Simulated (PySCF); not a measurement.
Gas-phase reaction: 2 H2CSiH2 + C4H8 (1-butene) → H3SiCCH + Si(CH3)4

Energies from PySCF, thermal terms from the rigid-rotor harmonic-oscillator model, ideal gas at 1 bar. † marks an energy on the PBE0/def2-TZVP geometry and frequencies; other levels use their own. MP2 and CCSD(T) freeze the core. 6-31G* has spherical d functions here. All species are closed-shell singlets. B3LYP is the form with VWN-RPA correlation. H2CSiH2: computed as isolated molecules; such fragments, hydroxides, amides, oligomers or adducts are transient or little studied in the gas. MP2 isn't extrapolated to the basis-set limit. CCSD(T) isn't extrapolated to the basis-set limit.

```csv
level,"ΔH°(298 K), kJ"
B3LYP/6-31G*,-326
B3LYP/def2-TZVP†,___
BLYP/def2-TZVP†,___
CCSD(T)/def2-SVP†,-324
HF/def2-TZVP†,___
MP2/def2-TZVPP†,-387
PBE0/def2-SVP†,___
r2SCAN/def2-TZVP†,-362
LDA/def2-TZVP†,-343
ωB97M-V/def2-TZVP†,-373
```

**Question.** What belongs in the gaps?

**Answer.** 
- B3LYP/def2-TZVP†, ΔH°(298 K), kJ: -336
- BLYP/def2-TZVP†, ΔH°(298 K), kJ: -311
- HF/def2-TZVP†, ΔH°(298 K), kJ: -381
- PBE0/def2-SVP†, ΔH°(298 K), kJ: -340
